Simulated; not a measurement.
Program: an electronic-structure code.

Input file:

```yaml
crystal:
  periodic: [false, false, false]
  atoms:
    - { symbol: C, position_ang: [-0.7413, 0.586, -0.5874] }
    - { symbol: Si, position_ang: [0.4906, -0.5639, -0.0183] }
    - { symbol: O, position_ang: [1.2566, -0.0394, 1.3295] }
    - { symbol: H, position_ang: [-1.2326, 0.2631, -1.4898] }
    - { symbol: H, position_ang: [-0.3425, 1.5888, -0.8774] }
    - { symbol: H, position_ang: [-1.5432, 0.8253, 0.173] }
    - { symbol: H, position_ang: [1.5183, -0.7995, -1.081] }
    - { symbol: H, position_ang: [-0.1127, -1.8316, 0.3184] }
    - { symbol: H, position_ang: [0.7953, -0.0751, 2.216] }
basis:
  gaussian: { orbitals: "6-31G*" }
hamiltonian:
  xc: pbe
  dispersion: d4
neb:
  order_check: false
  images: 5
  f_tol: 0.05
  max_iterations: 8
  final_atoms:
    - { symbol: C, position_ang: [-0.7413, 0.586, -0.5874] }
    - { symbol: Si, position_ang: [0.4906, -0.5639, -0.0183] }
    - { symbol: O, position_ang: [1.2566, -0.0394, 1.3295] }
    - { symbol: H, position_ang: [-1.2326, 0.2631, -1.4898] }
    - { symbol: H, position_ang: [-0.3425, 1.5888, -0.8774] }
    - { symbol: H, position_ang: [-1.5432, 0.8253, 0.173] }
    - { symbol: H, position_ang: [1.5183, -0.7995, -1.081] }
    - { symbol: H, position_ang: [2.17298, -0.04693, 0.95494] }
    - { symbol: H, position_ang: [6.7953, 5.9249, 8.216] }
  initial_path: idpp
```

Launched with:

```bash
$ dft run input.yaml --threads 1 --pin off --max-ram 2048MiB --backend cpu --events-out ev --progress --plain --runs-dir out
```

Task: What happens when this is run, and what is wrong with the input?

Result: One atom of the last end point was typed 6 Å (or 6 cell lengths) along each axis away from where it belongs. The program accepted the input, but its numbers aren't properties of this system. The run was cut off at its time limit.

```
WARN: NEB end point (image 0): max|allowed force component| = 2.639e0 eV/Å (the criterion of neb.relax_end_points is 1.000e-2). That is over neb.f_tol: it is no minimum, so the barrier can be far off. Relax it first
WARN: NEB end point (image 6): max|allowed force component| = 2.975e0 eV/Å (the criterion of neb.relax_end_points is 1.000e-2). That is over neb.f_tol: it is no minimum, so the barrier can be far off. Relax it first
NEB iter   1: max|band force component| = 4.666e0 eV/Å  barrier→ = 7.5645 eV  barrier← = 2.0863 eV  Δτ_max = 0.2000 Å  (581 SCF iters)
NEB iter   2: max|band force component| = 3.309e0 eV/Å  barrier→ = 6.8551 eV  barrier← = 1.3769 eV  Δτ_max = 0.2000 Å  (325 SCF iters)
NEB iter   3: max|band force component| = 1.363e1 eV/Å  barrier→ = 6.6135 eV  barrier← = 1.1352 eV  Δτ_max = 0.2000 Å  (274 SCF iters)
NEB iter   4: max|band force component| = 2.368e0 eV/Å  barrier→ = 6.4183 eV  barrier← = 0.9400 eV  Δτ_max = 0.2000 Å  (255 SCF iters)
NEB iter   5: max|band force component| = 1.009e0 eV/Å  barrier→ = 6.3192 eV  barrier← = 0.8410 eV  Δτ_max = 0.1982 Å  (259 SCF iters)
NEB iter   6: max|band force component| = 1.957e0 eV/Å  barrier→ = 6.2910 eV  barrier← = 0.8127 eV  Δτ_max = 0.0999 Å  (254 SCF iters)
NEB iter   7: max|band force component| = 2.510e-1 eV/Å  barrier→ = 6.2780 eV  barrier← = 0.7998 eV  CI = image 3  Δτ_max = 0.0778 Å  (252 SCF iters)
Error: SIGTERM received: run cancelled behind 527 evaluations of the mean field
```

Time and hardware: the PBE-D4/6-31G* path search behind this (9 atoms in its input) was stopped at its time limit after 90 s of wall time on one thread of Arm Neoverse V1, with a peak memory of 0.12 GiB. The host was shared, and the program was a development build.
